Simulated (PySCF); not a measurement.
# One shape, several levels: SiO2 (silicon dioxide molecule)

Wanted: a comparison of 6 runs (B2PLYP/STO-6G, UPBE0/STO-6G, r2SCAN/STO-6G, CCSDT(Q)/STO-6G, NEVPT2(2,2)/STO-6G, QCISD(T)/STO-6G) of SiO2 (silicon dioxide molecule). 

The results are computed with PySCF 2.14.0.

4 further runs of the same task are left out: 2 that didn't finish, 2 set aside as unsound or not needed.

**1. The molecule**

SiO2: 3 atoms, total charge 0, spin state singlet. As SMILES, `O=[Si]=O`. One bond was lengthened or shortened from a relaxed shape.

Bond lengths: O1–Si2 1.789 Å, Si2–O3 1.491 Å. Angles: O1–Si2–O3 179.9°.

**2. The energy at B2PLYP/STO-6G (run 1)**

Input file calc.py:

```python
from pyscf import gto, dft, mp

system = gto.M(
    atom=[
    ('O', (0.829613, 1.460644, 0.616513)),
    ('Si', (-0.000730, 0.000440, -0.000160)),
    ('O', (-0.690510, -1.217740, -0.513580)),
],
    charge=0,
    basis='sto-6g',
    verbose=3,
    max_memory=1860,
)

myscf = dft.RKS(system, xc='0.53*HF + 0.47*B88, 0.73*LYP')
myscf.conv_tol = 1e-10
myscf.grids.level = 5
myscf.kernel()
if not myscf.converged:
    myscf = myscf.newton().run(myscf.mo_coeff, myscf.mo_occ)

pt = mp.MP2(myscf, frozen=7).run()
etot = myscf.e_tot + 0.27 * pt.e_corr
print('PT2 part  %.8f' % (0.27 * pt.e_corr))
print(f'total energy: {etot:.8f} hartree')
```

Run with:

```sh
OMP_NUM_THREADS=1 python calc.py
```

The log of the run:

```text
converged SCF energy = -437.691336498903
E(RMP2) = -438.023682927408  E_corr = -0.332346428504388
E(SCS-RMP2) = -438.00639229177  E_corr = -0.315055792867183
PT2 part  -0.08973354
total energy: -437.78107003 hartree
```

It took 3.6 s on 1 thread of Arm Neoverse V1, shared host; peak memory 0.19 GiB.

**3. The energy at UPBE0/STO-6G (run 2)**

Input file job.py:

```python
from pyscf import gto, dft

mol = gto.Mole()
mol.atom = '''
O        0.829613       1.460644       0.616513
Si      -0.000730       0.000440      -0.000160
O       -0.690510      -1.217740      -0.513580
'''
mol.spin = 0
mol.max_memory = 1860
mol.verbose = 4
mol.basis = 'sto-6g'
mol.build()

mf = dft.UKS(mol)
mf.xc = 'pbe0'
mf.grids.level = 5
mf.conv_tol = 1e-10
mf.kernel()
if not mf.converged:
    mf = mf.newton().run(mf.mo_coeff, mf.mo_occ)
for _ in range(3):
    mo, _, stable, _ = mf.stability(return_status=True)
    if stable:
        break
    mf.kernel(mf.make_rdm1(mo, mf.mo_occ))

e_tot = mf.e_tot
print('Final energy', e_tot)
```

Run with:

```sh
OMP_NUM_THREADS=1 python job.py
```

The log of the run:

```text
PySCF version 2.14.0

[INPUT] num. atoms = 3
[INPUT] num. electrons = 30
[INPUT] charge = 0
[INPUT] spin (= nelec alpha-beta = 2S) = 0
[INPUT] symmetry False subgroup None
[INPUT] Mole.unit = angstrom
[INPUT] Symbol           X                Y                Z      unit          X                Y                Z       unit  Magmom
[INPUT]  1 O      0.829613000000   1.460644000000   0.616513000000 AA    1.567741359379   2.760217125489   1.165040722234 Bohr   0.0
[INPUT]  2 Si    -0.000730000000   0.000440000000  -0.000160000000 AA   -0.001379500071   0.000831479495  -0.000302356180 Bohr   0.0
[INPUT]  3 O     -0.690510000000  -1.217740000000  -0.513580000000 AA   -1.304874786273  -2.301195090928  -0.970525543054 Bohr   0.0

nuclear repulsion = 83.1934165135563
number of shells = 11
number of NR pGTOs = 114
number of NR cGTOs = 19
basis = sto-6g
ecp = {}

[... 86 lines left out ...]
converged SCF energy = -437.830908520346  <S^2> = 4.2978954e-11  2S+1 = 1
[... 2 lines left out ...]
Final energy -437.8309085203456
```

Run time: 11 s. Hardware: 1 thread of Arm Neoverse V1, shared host; peak memory 0.32 GiB.

Runs 3 to 5 aren't shown in full; the table further down has their settings and results.

**4. The energy at QCISD(T)/STO-6G (run 6)**

Input file input.py:

```python
from pyscf import gto, scf, cc

system = gto.M(
    atom='''
O      1.567741     2.760217     1.165041
Si    -0.001380     0.000831    -0.000302
O     -1.304875    -2.301195    -0.970526
''',
    basis='sto-6g',
    unit='bohr',
    verbose=3,
    max_memory=1860,
)

mf = scf.RHF(system)
mf.conv_tol = 1e-10
mf.kernel()
if not mf.converged:
    mf = mf.newton().run(mf.mo_coeff, mf.mo_occ)

mycc = cc.QCISD(mf, frozen=7)
mycc.kernel()
e_t = mycc.qcisd_t()
energy = mycc.e_tot + e_t
print('Final energy', energy)
```

Run with:

```sh
OMP_NUM_THREADS=1 python input.py
```

The log of the run:

```text
converged SCF energy = -436.821903640248
E(QCISD) = -437.0365032760178  E_corr = -0.2145996357702568
QCISD(T) correction = -0.0244675368726095
Final energy -437.06097081289045
```

It took 1 s on 1 thread of Arm Neoverse V1, shared host; peak memory 0.1 GiB.

**5. All runs side by side**

| run | level | frozen core orbitals | follow instability | energy (Eh) | dipole moment (D) of the reference | HOMO energy (eV) | LUMO energy (eV) | wall time |
| --- | --- | --- | --- | --- | --- | --- | --- | --- |
| 1 | B2PLYP/STO-6G | 7 | – | -437.781070 | 0.46 | -4.92 | 4.04 | 3.6 s |
| 2 | UPBE0/STO-6G | – | yes | -437.830909 | 0.43 | -3.46 | 1.88 | 11 s |
| 3 | r2SCAN/STO-6G | – | – | -438.056197 | 0.40 | -2.33 | 0.72 | 4.5 s |
| 4 | CCSDT(Q)/STO-6G | 7 | – | -437.052860 | 0.36 | -7.94 | 7.02 | 2.7 s |
| 5 | NEVPT2(2,2)/STO-6G | – | – | -437.014012 | 0.36 | -7.94 | 7.02 | 1.8 s |
| 6 | QCISD(T)/STO-6G | 7 | – | -437.060971 | 0.36 | -7.94 | 7.02 | 1 s |

**6. Summary of results**

| quantity | value |
| --- | --- |
| run 6: total energy | -437.06097 Eh |
| run 6: dipole moment (Hartree–Fock density) | 0.36 D |
| run 6: HOMO energy (Hartree–Fock orbitals) | -7.94 eV |
| run 6: LUMO energy (Hartree–Fock orbitals) | 7.02 eV |
| run 6: HOMO–LUMO gap (Hartree–Fock orbitals) | 14.96 eV |
| run 6: correlation energy (7 core orbitals frozen) | -239.1 mEh |
| run 6: (T) correction | -24.47 mEh |
| run 6: T1 diagnostic | 0.072 |

In words: Over runs 1, 2, 3 the dipole moment (its size) runs from 0.40 D (r2SCAN/STO-6G) to 0.46 D (B2PLYP/STO-6G). A double hybrid's value is that of its SCF part. Over runs 1, 2, 3 the HOMO–LUMO gap runs from 3.05 eV (r2SCAN/STO-6G) to 8.96 eV (B2PLYP/STO-6G). Totals of different functionals can't be ranked against each other. In run 6 the T1 diagnostic is large, so a single reference may not serve. In runs 1, 2, 3, 4, 5, 6 the basis is minimal, so the values are rough. All runs together took 25 s, the longest 11 s.
